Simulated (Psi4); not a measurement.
# C2N2 (bisisocyanide): PBE0/aug-cc-pVDZ (density fitting with def2-universal-jkfit, sweep point 3)

Aim: the vertical singlet–triplet gap of C2N2 (bisisocyanide) at PBE0/aug-cc-pVDZ (density fitting with def2-universal-jkfit, sweep point 3), from 2 runs. 

The results are computed with Psi4 1.11.

2 further runs of the same task are left out: 2 set aside as unsound or not needed.

## (1) The molecule

C2N2: 4 atoms, total charge 0, spin state singlet. As SMILES, `[C-]#[N+][N+]#[C-]`. The coordinates come from a GFN2-xTB relaxation.

Bond lengths: C1–N2 1.168 Å, N2–N3 1.267 Å, N3–C4 1.168 Å. Angles: C1–N2–N3 180.0°, N2–N3–C4 180.0°.

## (2) A single-point energy at PBE0/aug-cc-pVDZ (density fitting with def2-universal-jkfit, sweep point 3)

calc.py reads:

```python
import psi4

psi4.set_memory(1600000000)
psi4.set_num_threads(1)
psi4.set_output_file('run.log', False)

mol = psi4.geometry("""
0 1
C     -0.609790     1.674090     0.264450
N     -0.214360     0.588630     0.092920
N      0.214160    -0.588700    -0.093000
C      0.609980    -1.674030    -0.264370
units angstrom
symmetry c1
""")

psi4.set_options({
    'basis': 'aug-cc-pVDZ',
    'puream': True,
    'scf_type': 'df',
    'dft_radial_points': 99,
    'dft_spherical_points': 590,
    'df_basis_scf': 'def2-universal-jkfit',
})

e = psi4.energy("pbe0", molecule=mol)
print('E =', round(e, 9))
for k, v in sorted(psi4.core.scalar_variables().items()):
    print(f'{k:45s} {v:18.10f}')
```

The run is started by

```bash
python calc.py
```

run.log:

```text
[...]
  Running in c1 symmetry.
[...]
  Nuclear repulsion =   82.079012321178936
[...]
  Multiplicity = 1
[...]
  Nalpha       = 13
  Nbeta        = 13
[...]
    Number of basis functions: 92
[...]
   @DF-RKS iter   1:  -185.25393258325386   -4.83617e-01   4.77109e-03 ADIIS/DIIS
[...]
   @DF-RKS iter   6:  -185.34633178053960   -4.67565e-07   6.88774e-07 DIIS
[...]
    Orbital Energies [Eh]
    ---------------------
    Doubly Occupied:
       1A    -14.537980     2A    -14.537629     3A    -10.340495
       4A    -10.340443     5A     -1.159633     6A     -0.997509
       7A     -0.850822     8A     -0.547950     9A     -0.547950
      10A     -0.385149    11A     -0.385149    12A     -0.383705
      13A     -0.370114
[...]
  @DF-RKS Final Energy:  -185.34633178053960
   => Energetics <=
    Nuclear Repulsion Energy =             82.0790123211789364
    One-Electron Energy =                -410.9149027709037796
    Two-Electron Energy =                 161.9017030625882967
    DFT Exchange-Correlation Energy =     -18.4121443934030466
    Empirical Dispersion Energy =           0.0000000000000000
    VV10 Nonlocal Energy =                  0.0000000000000000
    Total Energy =                       -185.3463317805396002
[...]
 Multipole Moments:
 ------------------------------------------------------------------------------------
     Multipole            Electronic (a.u.)      Nuclear  (a.u.)        Total (a.u.)
 ------------------------------------------------------------------------------------
 L = 1.  Multiply by 2.5417464519 to convert [e a0] to [Debye]
 Dipole X            :         -0.0000910            0.0000005           -0.0000905
 Dipole Y            :         -0.0000663            0.0000002           -0.0000661
 Dipole Z            :         -0.0000472            0.0000002           -0.0000470
 Magnitude           :                                                    0.0001215
[...]
```

On the terminal:

```text
E = -185.346331781
CURRENT ENERGY                                   -185.3463317805
CURRENT REFERENCE ENERGY                         -185.3463317805
DD SOLVATION ENERGY                                 0.0000000000
DFT FUNCTIONAL TOTAL ENERGY                      -185.3463317805
DFT TOTAL ENERGY                                 -185.3463317805
DFT VV10 ENERGY                                     0.0000000000
DFT XC ENERGY                                     -18.4121443934
GRID ELECTRONS ALPHA                               12.9999999997
GRID ELECTRONS BETA                                12.9999999997
GRID ELECTRONS TOTAL                               25.9999999993
NUCLEAR REPULSION ENERGY                           82.0790123212
ONE-ELECTRON ENERGY                              -410.9149027709
PCM POLARIZATION ENERGY                             0.0000000000
PE ENERGY                                           0.0000000000
SCF ITERATION ENERGY                             -185.3463317805
SCF ITERATIONS                                      6.0000000000
SCF TOTAL ENERGY                                 -185.3463317805
TWO-ELECTRON ENERGY                               161.9017030626
XC GRID RADIAL POINTS                              99.0000000000
XC GRID SPHERICAL POINTS                          590.0000000000
XC GRID TOTAL POINTS                           227932.0000000000
```

Wall time 6.3 s (1 thread of Intel Xeon Platinum 8488C (Sapphire Rapids), shared host); peak memory 0.83 GiB.

## (3) The triplet at the same level

job.py reads:

```python
import psi4

psi4.set_memory('1600 MB')
psi4.set_num_threads(1)
psi4.core.set_output_file('output.dat', False)

m = psi4.geometry("""
0 3
C     -0.609790     1.674090     0.264450
N     -0.214360     0.588630     0.092920
N      0.214160    -0.588700    -0.093000
C      0.609980    -1.674030    -0.264370
symmetry c1
""")

psi4.set_options({
    'basis': 'aug-cc-pVDZ',
    'reference': 'uks',
    'puream': True,
    'scf_type': 'df',
    'dft_radial_points': 99,
    'dft_spherical_points': 590,
    'df_basis_scf': 'def2-universal-jkfit',
    'maxiter': 150,
})

e_tot = psi4.energy("pbe0")
print(f'total energy {e_tot:.8f} hartree = {e_tot * 27.211386:.5f} eV')
```

The run is started by

```bash
python job.py
```

output.dat:

```text
[...]
  Running in c1 symmetry.
[...]
  Nuclear repulsion =   82.079012321178936
[...]
  Multiplicity = 3
[...]
  Nalpha       = 14
  Nbeta        = 12
[...]
    Number of basis functions: 92
[...]
   @DF-UKS iter   1:  -185.02268885219772   -2.52373e-01   5.35521e-03 ADIIS/DIIS
[...]
   @DF-UKS iter  10:  -185.14422872626210   -1.86762e-08   6.84506e-07 DIIS
[...]
   @S^2 Observed:                2.039089762E+00
[...]
    Orbital Energies [Eh]
    ---------------------
    Alpha Occupied:
       1A    -14.529912     2A    -14.529530     3A    -10.346246
       4A    -10.346200     5A     -1.139948     6A     -0.987954
       7A     -0.841865     8A     -0.539059     9A     -0.531672
      10A     -0.443291    11A     -0.430052    12A     -0.395601
      13A     -0.381634    14A     -0.167873
    Alpha Virtual:
      15A     -0.086200    16A      0.013101    17A      0.022622
      18A      0.037031    19A      0.041635    20A      0.049050
      21A      0.053283    22A      0.061919    23A      0.092884
      24A      0.098171    25A      0.106383    26A      0.139172
[...]
  @DF-UKS Final Energy:  -185.14422872626210
   => Energetics <=
    Nuclear Repulsion Energy =             82.0790123211789364
    One-Electron Energy =                -410.9314965071189363
    Two-Electron Energy =                 162.1168879865153087
    DFT Exchange-Correlation Energy =     -18.4086325268374189
    Empirical Dispersion Energy =           0.0000000000000000
    VV10 Nonlocal Energy =                  0.0000000000000000
    Total Energy =                       -185.1442287262620994
[...]
 Multipole Moments:
 ------------------------------------------------------------------------------------
     Multipole            Electronic (a.u.)      Nuclear  (a.u.)        Total (a.u.)
 ------------------------------------------------------------------------------------
 L = 1.  Multiply by 2.5417464519 to convert [e a0] to [Debye]
 Dipole X            :         -0.0001987            0.0000005           -0.0001982
 Dipole Y            :          0.0005254            0.0000002            0.0005256
 Dipole Z            :          0.0000747            0.0000002            0.0000750
 Magnitude           :                                                    0.0005667
[...]
```

Standard output:

```text
total energy -185.14422873 hartree = -5038.03107 eV
```

Run time: 12 s. Hardware: 1 thread of Intel Xeon Platinum 8488C (Sapphire Rapids), shared host; peak memory 0.83 GiB.

## (4) What came out

At PBE0/aug-cc-pVDZ (density fitting with def2-universal-jkfit, sweep point 3):

| quantity | value |
| --- | --- |
| singlet: total energy | -185.34633 Eh |
| singlet: dipole moment | 0.00 D |
| singlet: HOMO energy | -10.07 eV |
| singlet: LUMO energy | -1.93 eV |
| singlet: HOMO–LUMO gap | 8.14 eV |
| triplet: total energy | -185.14423 Eh |
| triplet: dipole moment | 0.00 D |
| triplet: HOMO energy (highest over α and β) | -4.57 eV |
| triplet: ⟨S²⟩ | 2.039 |
| vertical energy of the triplet above the singlet | 5.500 eV |

At this shape the triplet lies 5.50 eV (127 kcal/mol) above the singlet.
